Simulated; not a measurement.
The input, for the program:

```yaml
crystal:
  periodic: [false, false, false]
  atoms:
    - {symbol: Ge, position_ang: [0.000100, 0.003921, 1.137557]}
    - {symbol: As, position_ang: [-0.000733, -0.022852, -1.098480]}
    - {symbol: H, position_ang: [0.047231, 1.416016, -0.329653]}
basis:
  gaussian: {orbitals: cc-pVTZ}
magnetization: {spin_polarized: false}
correlation: {method: ccsd_t, electrons: outside_noble_gas}
output: {forces: true}
```

```sh
$ dft run in.yaml --threads 1 --pin off --events-out ev --progress --plain --max-ram 2393MiB
```

Output:

```
649 factors; integrals over basis functions are off by at most 1.2e-3 eV
mean field evaluation 1: about -117285.8232 eV, gradient 1.2e1 eV
mean field evaluation 2: about -117285.9376 eV, gradient 1.2e1 eV
mean field evaluation 4: about -117286.6778 eV, gradient 1.8e0 eV
mean field evaluation 8: about -117286.6992 eV, gradient 1.5e-1 eV
mean field evaluation 16: about -117285.8228 eV, gradient 1.2e1 eV
mean field -117286.69951942 eV, -4310.2067075583 hartree, gradient 2.2e-6 eV, S^2 0.000000; 0 other end points of the search recorded, 0 dependent functions left out; unrestricted orbitals would lower it
28 core orbitals not correlated: weight in the atoms' cores, before any rotation towards them, 1.000 or more for the frozen orbitals, at most 0.000 for the correlated occupied ones
reference -117286.69951942 eV, -4310.2067075583 hartree; 5, 5 occupied and 67, 67 virtual orbitals, 649 factors
second order -6.15280980 eV of doubles, -0.00000000 eV of singles
cycle   1  -6.49645861 eV  change   -3.4e-1 eV  update   8.7e-2
cycle   2  -6.72636816 eV  change   -2.3e-1 eV  update   3.0e-2
cycle   3  -6.78345328 eV  change   -5.7e-2 eV  update   1.7e-2
cycle   4  -6.78086538 eV  change    2.6e-3 eV  update   5.3e-3
cycle   5  -6.78101388 eV  change   -1.5e-4 eV  update   2.7e-3
cycle   6  -6.78080556 eV  change    2.1e-4 eV  update   1.0e-3
cycle   7  -6.78096956 eV  change   -1.6e-4 eV  update   3.4e-4
cycle   8  -6.78105445 eV  change   -8.5e-5 eV  update   1.3e-4
cycle   9  -6.78100804 eV  change    4.6e-5 eV  update   6.4e-5
cycle  10  -6.78101509 eV  change   -7.0e-6 eV  update   2.9e-5
cycle  11  -6.78102379 eV  change   -8.7e-6 eV  update   1.1e-5
cycle  12  -6.78102063 eV  change    3.2e-6 eV  update   3.8e-6
cycle  13  -6.78102003 eV  change    6.1e-7 eV  update   1.6e-6
perturbative correction -0.41592687 eV, -0.0152850305 hartree
the calculation of the forces begins
Total energy: -117293.89646632 eV, -4310.4711904786 hartree
Atom 0 at     0.000100     0.003921     1.137557 Å, force     0.003294     0.099145     0.457703 eV/Å
Atom 1 at    -0.000733    -0.022852    -1.098480 Å, force     0.010469     0.313612    -0.382713 eV/Å
Atom 2 at     0.047231     1.416016    -0.329653 Å, force    -0.013763    -0.412757    -0.074990 eV/Å
Dipole moment:    -0.002317    -0.069321     0.184167 e Å
```

Forces (eV/Å):
```
Ge   0.003  0.099  0.458
As   0.010  0.314 -0.383
H   -0.014 -0.413 -0.075
```

The T1 diagnostic is 0.021.

Ran on 1 thread of Intel Xeon 6975P-C, shared host: 7 s wall, 0.28 GiB peak host memory.
